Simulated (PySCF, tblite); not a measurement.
# C₃H₉Ga: bond homolysis, part 3 of 3

tblite 0.8.0 and PySCF 2.14.0. Atoms count from 0. The steps go on from the part before.

## Step 23: Harmonic vibrations (C2H6Ga radical): PBE0-D3(BJ)/def2-SVP

Job settings and geometry (Å):

```
{"job": {"xc": "PBE0", "basis": "def2-SVP", "d3": "d3bj", "grid": 2, "kind": "hessian"}, "charge": 0, "multiplicity": 2}
Ga    -0.013884    -0.014277     0.106740
C      1.922891     0.420341     0.335066
C     -0.612877    -1.892302    -0.219018
H      2.257538     1.073773    -0.486611
H      2.536949    -0.494494     0.336172
H      2.087965     0.968622     1.275593
H     -0.996982    -1.980661    -1.248188
H      0.219559    -2.601724    -0.087383
H     -1.433520    -2.166669     0.460537
```

Log:

```text
coarse grid: 32608 points
cycle   1  E = -2003.9134992634  dE = -5.745e-01  |g| = 4.033e-01  |ddm| = 2.051e+00
cycle   2  E = -2003.8767432387  dE =  3.676e-02  |g| = 5.082e-01  |ddm| = 8.110e-01
cycle   3  E = -2003.9818483555  dE = -1.051e-01  |g| = 1.439e-02  |ddm| = 4.319e-01
cycle   4  E = -2003.9819535039  dE = -1.051e-04  |g| = 1.022e-02  |ddm| = 4.186e-02
cycle   5  E = -2003.9819991575  dE = -4.565e-05  |g| = 1.881e-03  |ddm| = 1.334e-02
cycle   6  E = -2003.9820019482  dE = -2.791e-06  |g| = 5.828e-04  |ddm| = 4.294e-03
final grid: 67944 points
cycle   7  E = -2003.9820234706  dE = -3.062e-07  |g| = 3.853e-04  |ddm| = 1.914e-03
cycle   8  E = -2003.9820235060  dE = -3.543e-08  |g| = 3.859e-04  |ddm| = 9.286e-04
cycle   9  E = -2003.9820235927  dE = -8.664e-08  |g| = 6.365e-05  |ddm| = 4.337e-04
cycle  10  E = -2003.9820235962  dE = -3.558e-09  |g| = 2.653e-05  |ddm| = 1.187e-04
cycle  11  E = -2003.9820235973  dE = -1.024e-09  |g| = 1.432e-05  |ddm| = 1.098e-04
cycle  12  E = -2003.9820235973  dE = -5.502e-11  |g| = 1.315e-06  |ddm| = 1.357e-05
converged SCF energy = -2003.9820235973

mode    cm-1
  1     -76.0
  2     -60.0
  3     151.2
  4     502.1
  5     553.0
  6     587.2
  7     629.9
  8     648.7
  9     749.4
 10    1172.0
 11    1185.5
 12    1411.5
 13    1412.6
 14    1415.0
 15    1424.5
 16    3045.0
 17    3047.2
 18    3157.0
 19    3157.5
 20    3163.3
 21    3169.3
ZPE 183.734  H(298)-E 202.189  G(298)-E 105.284 kJ/mol  S 325.02 J/(mol K)
```

It took 2.7 min on 1 thread of Arm Neoverse V1, shared host; peak memory 1.5 GiB.

Zero-point energy 183.73 kJ/mol (xTB gave 172.47). The log holds an imaginary mode, so this geometry is no minimum and the value is not that of one.

## Step 24: Single point (CH3 radical): M06-2X/def2-TZVP

Geometry: PBE0-D3(BJ)/def2-SVP.

Job settings and geometry (Å):

```
{"job": {"kind": "sp", "xc": "M06-2X", "basis": "def2-TZVP", "grid": 3}, "charge": 0, "multiplicity": 2}
C     -1.483454     1.689038     0.103231
H     -1.022369     2.092616    -0.798701
H     -1.098840     1.969062     1.084383
H     -2.328707     1.004718     0.024091
```

Log:

```text
coarse grid: 12600 points
cycle   1  E = -39.8187352054  dE = -1.899e-01  |g| = 8.040e-02  |ddm| = 8.033e-01
cycle   2  E = -39.8227557223  dE = -4.021e-03  |g| = 3.330e-02  |ddm| = 9.905e-02
cycle   3  E = -39.8233678075  dE = -6.121e-04  |g| = 1.694e-02  |ddm| = 3.084e-02
cycle   4  E = -39.8235522639  dE = -1.845e-04  |g| = 2.905e-03  |ddm| = 1.269e-02
cycle   5  E = -39.8235657671  dE = -1.350e-05  |g| = 5.986e-04  |ddm| = 5.612e-03
cycle   6  E = -39.8235663167  dE = -5.496e-07  |g| = 4.845e-05  |ddm| = 1.320e-03
final grid: 43544 points
cycle   7  E = -39.8236975061  dE = -3.471e-06  |g| = 5.451e-04  |ddm| = 2.102e-03
cycle   8  E = -39.8236976703  dE = -1.642e-07  |g| = 2.948e-04  |ddm| = 4.939e-04
cycle   9  E = -39.8236977175  dE = -4.719e-08  |g| = 9.334e-05  |ddm| = 2.130e-04
cycle  10  E = -39.8236977262  dE = -8.698e-09  |g| = 1.632e-05  |ddm| = 9.644e-05
converged SCF energy = -39.8236977262
```

It took 1.5 s on 1 thread of Arm Neoverse V1, shared host.

## Step 25: Single point (C₂H₆Ga radical): M06-2X/def2-TZVP

Geometry: PBE0-D3(BJ)/def2-SVP.

Job settings and geometry (Å):

```
{"job": {"kind": "sp", "xc": "M06-2X", "basis": "def2-TZVP", "grid": 3}, "charge": 0, "multiplicity": 2}
Ga    -0.013884    -0.014277     0.106740
C      1.922891     0.420341     0.335066
C     -0.612877    -1.892302    -0.219018
H      2.257538     1.073773    -0.486611
H      2.536949    -0.494494     0.336172
H      2.087965     0.968622     1.275593
H     -0.996982    -1.980661    -1.248188
H      0.219559    -2.601724    -0.087383
H     -1.433520    -2.166669     0.460537
```

Log:

```text
coarse grid: 32608 points
cycle   1  E = -2004.5629951824  dE = -5.150e-01  |g| = 3.786e-01  |ddm| = 1.954e+00
cycle   2  E = -2004.5673457171  dE = -4.351e-03  |g| = 4.061e-01  |ddm| = 6.037e-01
cycle   3  E = -2004.6154450472  dE = -4.810e-02  |g| = 2.058e-02  |ddm| = 2.376e-01
cycle   4  E = -2004.6158391551  dE = -3.941e-04  |g| = 1.297e-02  |ddm| = 1.048e-01
cycle   5  E = -2004.6159468025  dE = -1.076e-04  |g| = 3.429e-03  |ddm| = 3.281e-02
cycle   6  E = -2004.6159648403  dE = -1.804e-05  |g| = 9.333e-04  |ddm| = 2.854e-02
cycle   7  E = -2004.6159664808  dE = -1.640e-06  |g| = 3.344e-04  |ddm| = 7.154e-03
final grid: 107992 points
cycle   8  E = -2004.6173291998  dE = -4.158e-06  |g| = 1.335e-03  |ddm| = 5.910e-03
cycle   9  E = -2004.6173293115  dE = -1.117e-07  |g| = 1.438e-03  |ddm| = 2.045e-03
cycle  10  E = -2004.6173300000  dE = -6.885e-07  |g| = 1.141e-04  |ddm| = 8.357e-04
cycle  11  E = -2004.6173300197  dE = -1.970e-08  |g| = 8.226e-05  |ddm| = 3.971e-04
cycle  12  E = -2004.6173300248  dE = -5.074e-09  |g| = 1.976e-05  |ddm| = 1.618e-04
converged SCF energy = -2004.6173300248
```

It took 20 s on 1 thread of Arm Neoverse V1, shared host; peak memory 0.73 GiB.

## Step 26: Bond homolysis: M06-2X/def2-TZVP

This step combines the energies above: geometries from PBE0-D3(BJ)/def2-SVP, zero-point and thermal terms from PBE0-D3(BJ)/def2-SVP.

Job settings and geometry (Å):

```
{"job": {"kind": "bd", "cap": 8, "geom": {"xc": "PBE0", "basis": "def2-SVP", "d3": "d3bj", "grid": 1}, "hess": 1, "level": {"xc": "M06-2X", "basis": "def2-TZVP", "grid": 3}}, "charge": 0, "multiplicity": 1}
C     -1.303185     1.451182     0.112012
Ga     0.005402    -0.030063     0.087182
C      1.915639     0.400143     0.352702
C     -0.608943    -1.882886    -0.210483
H     -1.109176     2.140832    -0.726847
H     -1.196008     2.046085     1.034162
H     -2.345572     1.108040     0.039086
H      2.226767     1.226908    -0.306239
H      2.578305    -0.459399     0.174051
H      2.077772     0.744667     1.388270
H     -0.947350    -1.992565    -1.255278
H      0.175842    -2.631573    -0.028523
H     -1.477501    -2.117548     0.425819
```

Output (the driver's rows laid out field by field):

```text
homolysis bond by bond, M06-2X/def2-TZVP // PBE0-D3(BJ)/def2-SVP

row 1
  atoms                   0 4
  elements                C H
  length                  1.1032
  fragments               formula C3H8Ga, charge 0, multiplicity 2, smiles [CH2][Ga]([CH3])[CH3], kept yes, pieces 1, point_group C1, largest_spin C 0.968; formula H, charge 0, multiplicity 2, smiles [H], kept yes, pieces 1
  electronic              437.03
  zero_kelvin             404.16
  enthalpy                409.34
  free_energy             376.82

row 2
  atoms                   0 1
  elements                C Ga
  length                  1.9766
  fragments               formula CH3, charge 0, multiplicity 2, smiles [CH3], kept yes, pieces 1, point_group D3h, largest_spin C 1.111; formula C2H6Ga, charge 0, multiplicity 2, smiles [CH3][Ga][CH3], kept yes, pieces 1, point_group C1, faults imaginary_mode, largest_spin Ga 0.77
  electronic              327.34
  zero_kelvin             310.13
  enthalpy                313.63
  free_energy             271.65
```

It took 29 min on 1 thread of Arm Neoverse V1, shared host; peak memory 0.73 GiB.

Some single points behind these values are not shown above.

Dissociation energies (kJ/mol, gas phase, 298 K for the thermal columns):

| bond | fragments | electronic | enthalpy | free energy |
| --- | --- | --- | --- | --- |
| C0–H4 | [CH2][Ga]([CH3])[CH3] + [H] | 437.0 | 409.3 | 376.8 |
| C0–Ga1 | [CH3] + [CH3][Ga][CH3] | 327.3 | 313.6 | 271.6 |

The driver flags rows whose values are rough: an imaginary mode (C0–Ga1).

## Step 27: Single point (C₃H₉Ga): M06-L/def2-SVPD

Geometry: PBE0-D3(BJ)/def2-SVP.

Settings changed since step 26:

```diff
@@ -1,2 +1,2 @@
-{"job": {"kind": "bd", "cap": 8, "geom": {"xc": "PBE0", "basis": "def2-SVP", "d3": "d3bj", "grid": 1}, "hess": 1, "level": {"xc": "M06-2X", "basis": "def2-TZVP", "grid": 3}}, "charge": 0, "multiplicity": 1}
+{"job": {"kind": "sp", "xc": "M06-L", "basis": "def2-SVPD", "grid": 4}, "charge": 0, "multiplicity": 1}
 C     -1.303185     1.451182     0.112012
```

Log:

```text
coarse grid: 45208 points
cycle   1  E = -2044.0327869854  dE = -6.248e-01  |g| = 8.548e-01  |ddm| = 4.350e+00
cycle   2  E = -2043.8703805265  dE =  1.624e-01  |g| = 1.213e+00  |ddm| = 2.904e+00
cycle   3  E = -2044.1921117928  dE = -3.217e-01  |g| = 6.045e-02  |ddm| = 1.838e+00
cycle   4  E = -2044.1923529479  dE = -2.412e-04  |g| = 3.210e-02  |ddm| = 1.274e-01
cycle   5  E = -2044.1925497955  dE = -1.968e-04  |g| = 2.633e-03  |ddm| = 4.616e-02
cycle   6  E = -2044.1925512800  dE = -1.485e-06  |g| = 1.150e-03  |ddm| = 1.283e-02
final grid: 257576 points
cycle   7  E = -2044.1917215021  dE = -3.042e-06  |g| = 1.414e-03  |ddm| = 2.588e-02
cycle   8  E = -2044.1917212477  dE =  2.544e-07  |g| = 1.794e-03  |ddm| = 5.560e-03
cycle   9  E = -2044.1917220984  dE = -8.507e-07  |g| = 2.117e-04  |ddm| = 2.947e-03
cycle  10  E = -2044.1917221068  dE = -8.364e-09  |g| = 4.863e-05  |ddm| = 3.261e-04
converged SCF energy = -2044.1917221068
```

Run time: 28 s. Hardware: 1 thread of Arm Neoverse V1, shared host; peak memory 0.74 GiB.

## Step 28: Single point (C3H8Ga radical): M06-L/def2-SVPD

Geometry: PBE0-D3(BJ)/def2-SVP.

Job settings and geometry (Å):

```
{"job": {"kind": "sp", "xc": "M06-L", "basis": "def2-SVPD", "grid": 4}, "charge": 0, "multiplicity": 2}
C     -1.662490     0.917726     0.267098
Ga    -0.014205    -0.116756     0.167606
C      1.691503     0.825927     0.463496
C     -0.133909    -2.038978    -0.251869
H     -1.691345     1.997094     0.467221
H     -2.661880     0.484657     0.126942
H      1.835811     1.602743    -0.305790
H      2.561544     0.153641     0.438047
H      1.680942     1.344086     1.436356
H     -0.283944    -2.170299    -1.337315
H      0.778868    -2.587290     0.024579
H     -0.995358    -2.508372     0.248294
```

Log:

```text
coarse grid: 42736 points
cycle   1  E = -2043.3952348808  dE = -6.142e-01  |g| = 5.575e-01  |ddm| = 3.145e+00
cycle   2  E = -2043.2594934174  dE =  1.357e-01  |g| = 7.942e-01  |ddm| = 1.810e+00
cycle   3  E = -2043.5263611472  dE = -2.669e-01  |g| = 4.176e-02  |ddm| = 1.092e+00
cycle   4  E = -2043.5265709031  dE = -2.098e-04  |g| = 2.918e-02  |ddm| = 1.062e-01
cycle   5  E = -2043.5269452630  dE = -3.744e-04  |g| = 2.230e-03  |ddm| = 3.929e-02
cycle   6  E = -2043.5269494677  dE = -4.205e-06  |g| = 1.120e-03  |ddm| = 1.093e-02
final grid: 241872 points
cycle   7  E = -2043.5259873905  dE = -4.823e-06  |g| = 1.606e-03  |ddm| = 1.858e-02
cycle   8  E = -2043.5259863356  dE =  1.055e-06  |g| = 2.326e-03  |ddm| = 6.054e-03
cycle   9  E = -2043.5259888614  dE = -2.526e-06  |g| = 2.497e-04  |ddm| = 3.091e-03
cycle  10  E = -2043.5259888907  dE = -2.927e-08  |g| = 8.897e-05  |ddm| = 4.944e-04
cycle  11  E = -2043.5259888969  dE = -6.228e-09  |g| = 3.731e-05  |ddm| = 2.871e-04
converged SCF energy = -2043.5259888969
```

Wall time 47 s (1 thread of Arm Neoverse V1, shared host); peak memory 0.75 GiB.

## Step 29: Single point (H radical): M06-L/def2-SVPD

Geometry: atom.

Job settings and geometry (Å):

```
{"job": {"kind": "sp", "xc": "M06-L", "basis": "def2-SVPD", "grid": 4}, "charge": 0, "multiplicity": 2}
H      0.000000     0.000000     0.000000
```

Log:

```text
coarse grid: 2472 points
cycle   1  E = -0.5009284809  dE = -5.835e-02  |g| = 2.272e-02  |ddm| = 4.455e-01
cycle   2  E = -0.5017267117  dE = -7.982e-04  |g| = 2.142e-03  |ddm| = 6.249e-02
cycle   3  E = -0.5017339680  dE = -7.256e-06  |g| = 3.100e-05  |ddm| = 6.506e-03
final grid: 15712 points
cycle   4  E = -0.5017341534  dE = -1.663e-09  |g| = 3.538e-06  |ddm| = 8.967e-05
converged SCF energy = -0.5017341534
```

Run time: 0.1 s. Hardware: 1 thread of Arm Neoverse V1, shared host.

## Step 30: Single point (CH₃ radical): M06-L/def2-SVPD

Geometry: PBE0-D3(BJ)/def2-SVP.

Job settings and geometry (Å):

```
{"job": {"kind": "sp", "xc": "M06-L", "basis": "def2-SVPD", "grid": 4}, "charge": 0, "multiplicity": 2}
C     -1.483454     1.689038     0.103231
H     -1.022369     2.092616    -0.798701
H     -1.098840     1.969062     1.084383
H     -2.328707     1.004718     0.024091
```

Log:

```text
coarse grid: 12600 points
cycle   1  E = -39.7850774581  dE = -1.853e-01  |g| = 1.467e-01  |ddm| = 1.401e+00
cycle   2  E = -39.7861581809  dE = -1.081e-03  |g| = 1.435e-01  |ddm| = 4.416e-01
cycle   3  E = -39.7981081752  dE = -1.195e-02  |g| = 1.708e-02  |ddm| = 1.805e-01
cycle   4  E = -39.7983074076  dE = -1.992e-04  |g| = 1.991e-03  |ddm| = 2.789e-02
cycle   5  E = -39.7983130567  dE = -5.649e-06  |g| = 4.470e-04  |ddm| = 1.043e-02
final grid: 75736 points
cycle   6  E = -39.7981388535  dE = -6.686e-06  |g| = 5.942e-04  |ddm| = 8.844e-03
cycle   7  E = -39.7981391375  dE = -2.839e-07  |g| = 2.796e-04  |ddm| = 2.024e-03
cycle   8  E = -39.7981391900  dE = -5.255e-08  |g| = 1.359e-04  |ddm| = 6.086e-04
cycle   9  E = -39.7981392035  dE = -1.345e-08  |g| = 5.949e-05  |ddm| = 2.436e-04
cycle  10  E = -39.7981392059  dE = -2.432e-09  |g| = 9.599e-06  |ddm| = 1.118e-04
converged SCF energy = -39.7981392059
```

Wall time 2.3 s (1 thread of Arm Neoverse V1, shared host).

## Step 31: Single point (C₂H₆Ga radical): M06-L/def2-SVPD

Geometry: PBE0-D3(BJ)/def2-SVP.

Job settings and geometry (Å):

```
{"job": {"kind": "sp", "xc": "M06-L", "basis": "def2-SVPD", "grid": 4}, "charge": 0, "multiplicity": 2}
Ga    -0.013884    -0.014277     0.106740
C      1.922891     0.420341     0.335066
C     -0.612877    -1.892302    -0.219018
H      2.257538     1.073773    -0.486611
H      2.536949    -0.494494     0.336172
H      2.087965     0.968622     1.275593
H     -0.996982    -1.980661    -1.248188
H      0.219559    -2.601724    -0.087383
H     -1.433520    -2.166669     0.460537
```

Log:

```text
coarse grid: 32608 points
cycle   1  E = -2004.1422212121  dE = -5.731e-01  |g| = 5.181e-01  |ddm| = 2.457e+00
cycle   2  E = -2003.9641044919  dE =  1.781e-01  |g| = 7.874e-01  |ddm| = 1.816e+00
cycle   3  E = -2004.2625910811  dE = -2.985e-01  |g| = 2.951e-02  |ddm| = 1.124e+00
cycle   4  E = -2004.2631148316  dE = -5.238e-04  |g| = 1.451e-02  |ddm| = 1.329e-01
cycle   5  E = -2004.2632559989  dE = -1.412e-04  |g| = 2.943e-03  |ddm| = 4.378e-02
cycle   6  E = -2004.2632584357  dE = -2.437e-06  |g| = 1.869e-03  |ddm| = 1.044e-02
final grid: 181848 points
cycle   7  E = -2004.2624889615  dE = -9.548e-07  |g| = 2.619e-03  |ddm| = 1.752e-02
cycle   8  E = -2004.2624851503  dE =  3.811e-06  |g| = 3.769e-03  |ddm| = 7.681e-03
cycle   9  E = -2004.2624923717  dE = -7.221e-06  |g| = 2.129e-04  |ddm| = 4.684e-03
cycle  10  E = -2004.2624923919  dE = -2.016e-08  |g| = 6.813e-05  |ddm| = 3.831e-04
cycle  11  E = -2004.2624923936  dE = -1.718e-09  |g| = 3.288e-05  |ddm| = 1.910e-04
converged SCF energy = -2004.2624923936
```

Run time: 25 s. Hardware: 1 thread of Arm Neoverse V1, shared host; peak memory 0.73 GiB.

## Step 32: Bond homolysis: M06-L/def2-SVPD

This step combines the energies above: geometries from PBE0-D3(BJ)/def2-SVP, zero-point and thermal terms from PBE0-D3(BJ)/def2-SVP.

Job settings and geometry (Å):

```
{"job": {"kind": "bd", "cap": 8, "geom": {"xc": "PBE0", "basis": "def2-SVP", "d3": "d3bj", "grid": 1}, "hess": 1, "level": {"xc": "M06-L", "basis": "def2-SVPD", "grid": 4}}, "charge": 0, "multiplicity": 1}
C     -1.303185     1.451182     0.112012
Ga     0.005402    -0.030063     0.087182
C      1.915639     0.400143     0.352702
C     -0.608943    -1.882886    -0.210483
H     -1.109176     2.140832    -0.726847
H     -1.196008     2.046085     1.034162
H     -2.345572     1.108040     0.039086
H      2.226767     1.226908    -0.306239
H      2.578305    -0.459399     0.174051
H      2.077772     0.744667     1.388270
H     -0.947350    -1.992565    -1.255278
H      0.175842    -2.631573    -0.028523
H     -1.477501    -2.117548     0.425819
```

Output (the driver's rows laid out field by field):

```text
homolysis bond by bond, M06-L/def2-SVPD // PBE0-D3(BJ)/def2-SVP

row 1
  atoms                   0 4
  elements                C H
  length                  1.1032
  fragments               formula C3H8Ga, charge 0, multiplicity 2, smiles [CH2][Ga]([CH3])[CH3], kept yes, pieces 1, point_group C1, largest_spin C 0.987; formula H, charge 0, multiplicity 2, smiles [H], kept yes, pieces 1
  electronic              430.58
  zero_kelvin             397.71
  enthalpy                402.89
  free_energy             370.36

row 2
  atoms                   0 1
  elements                C Ga
  length                  1.9766
  fragments               formula CH3, charge 0, multiplicity 2, smiles [CH3], kept yes, pieces 1, point_group D3h, largest_spin C 1.108; formula C2H6Ga, charge 0, multiplicity 2, smiles [CH3][Ga][CH3], kept yes, pieces 1, point_group C1, faults imaginary_mode, largest_spin Ga 0.743
  electronic              344.18
  zero_kelvin             326.96
  enthalpy                330.47
  free_energy             288.49
```

It took 1.7 min on 1 thread of Arm Neoverse V1, shared host; peak memory 0.73 GiB.

Dissociation energies (kJ/mol, gas phase, 298 K for the thermal columns):

| bond | fragments | electronic | enthalpy | free energy |
| --- | --- | --- | --- | --- |
| C0–H4 | [CH2][Ga]([CH3])[CH3] + [H] | 430.6 | 402.9 | 370.4 |
| C0–Ga1 | [CH3] + [CH3][Ga][CH3] | 344.2 | 330.5 | 288.5 |

The driver flags rows whose values are rough: an imaginary mode (C0–Ga1).

## Step 33: Summary of results

The summary covers parts 1 to 3.

| quantity | value |
| --- | --- |
| strongest single infrared mode (GFN2-xTB) | 625 cm⁻¹, 196 km/mol |
| zero-point energy (GFN2-xTB) | 63.6 kcal/mol |
| point group | C1 |
| rotational constants (main isotopes) | 5.00, 4.82, 2.57 GHz |
| bond enthalpy (ΔH), C0–H4 (M06-2X/def2-TZVP) | 409.3 kJ/mol |
| bond enthalpy (ΔH), C0–Ga1 (M06-2X/def2-TZVP) | 313.6 kJ/mol |
| bond enthalpy (ΔH), C0–H4 (M06-L/def2-SVPD) | 402.9 kJ/mol |
| bond enthalpy (ΔH), C0–Ga1 (M06-L/def2-SVPD) | 330.5 kJ/mol |

**Reading.** The lowest mode is imaginary (39i cm⁻¹), so the xTB geometry is not a minimum. The strongest single mode, at 625 cm⁻¹, has its largest shares on H10, H9, H4 and H7 (the list is cut at 4 atoms). Unscaled tight-binding wavenumbers are off by several per cent, some by more. Its intensities can rank the bands wrongly. The optimisation took 4 steps and gained 0.118 eV; among the close pairs (by a distance rule), Ga1–C3 changed most, from 2.047 to 1.975 Å (PBE0/def2-SVP). Steps that list no spin-orbit terms leave them out, which matters at and beside the heavy atoms. At M06-2X/def2-TZVP the bond enthalpy (ΔH) runs from 313.6 kJ/mol (C0–Ga1) to 409.3 kJ/mol (C0–H4). The driver flags rows whose values are rough: an imaginary mode (C0–Ga1). At M06-L/def2-SVPD the bond enthalpy (ΔH) runs from 330.5 kJ/mol (C0–Ga1) to 402.9 kJ/mol (C0–H4).
